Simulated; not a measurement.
Input (CCSD(T)/aug-cc-pVDZ):

Input:
```yaml
crystal:
  periodic: [false, false, false]
  atoms:
    - {symbol: O, position_ang: [-1.05124578, -0.53895713, -0.04517009]}
    - {symbol: C, position_ang: [0.22159526, 0.58565329, 0.00865797]}
    - {symbol: O, position_ang: [1.25638181, 0.13571604, 0.12856953]}
    - {symbol: H, position_ang: [-0.77813459, -1.47076695, -0.15085754]}
    - {symbol: H, position_ang: [-0.30730441, 1.53440276, -0.05254589]}
    - {symbol: H, position_ang: [-1.88522068, -0.35162684, -0.51573992]}
basis:
  gaussian:
    orbitals: aug-cc-pVDZ
total_charge: 1
magnetization: {spin_polarized: false}
correlation: {method: ccsd_t, electrons: outside_noble_gas}
output: {forces: true}
```

End of the output:

```
cycle   7  -14.78143464 eV  change    3.7e-4 eV  update   2.7e-4
cycle   8  -14.78131385 eV  change    1.2e-4 eV  update   8.8e-5
cycle   9  -14.78133654 eV  change   -2.3e-5 eV  update   3.0e-5
cycle  10  -14.78132620 eV  change    1.0e-5 eV  update   1.2e-5
cycle  11  -14.78132809 eV  change   -1.9e-6 eV  update   4.7e-6
perturbative correction -0.52560695 eV, -0.0193156991 hartree
the calculation of the forces begins
Total energy: -5159.72132035 eV, -189.6162611383 hartree
Atom 0 at    -1.051246    -0.538957    -0.045170 Å, force    -0.191393    -0.055885     0.151837 eV/Å
Atom 1 at     0.221595     0.585653     0.008658 Å, force    -1.548572     0.779135    -0.216335 eV/Å
Atom 2 at     1.256382     0.135716     0.128570 Å, force     2.062958    -0.908911     0.240005 eV/Å
Atom 3 at    -0.778135    -1.470767    -0.150858 Å, force    -0.052265    -0.057501    -0.080065 eV/Å
Atom 4 at    -0.307304     1.534403    -0.052546 Å, force    -0.241140     0.328077    -0.025304 eV/Å
Atom 5 at    -1.885221    -0.351627    -0.515740 Å, force    -0.029587    -0.084916    -0.070138 eV/Å
Dipole moment:    -0.749185     0.049916    -0.270760 e Å
```
